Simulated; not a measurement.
# Width of the whole s-p valence band of zinc-blende AlSb at several levels of theory

No measured value is used here.

```tsv
level (code)	value (eV)	cell (Å³/atom)
LDA	10.78	28.87
PBE	10.73	28.87
PBE-D3(BJ)	10.69	29.06
r²SCAN-D4	11.10	29.16
dielectric-dependent PBE hybrid	11.17	28.87
r²SCAN50	13.38	28.56
Hartree–Fock	15.20	28.87
```

Widths are read from band energies on the run's k points.  Values are at the measured cell; PBE-D3(BJ) at the level's own relaxed cell; r²SCAN-D4 at the level's own equilibrium cell; r²SCAN50 at the level's own equilibrium cell. Cutoffs and k meshes differ between the levels. The program's density-functional and Hartree–Fock values are scalar-relativistic unless marked +SOC, with PAW data made under PBE.

The program is a code for electronic structure.
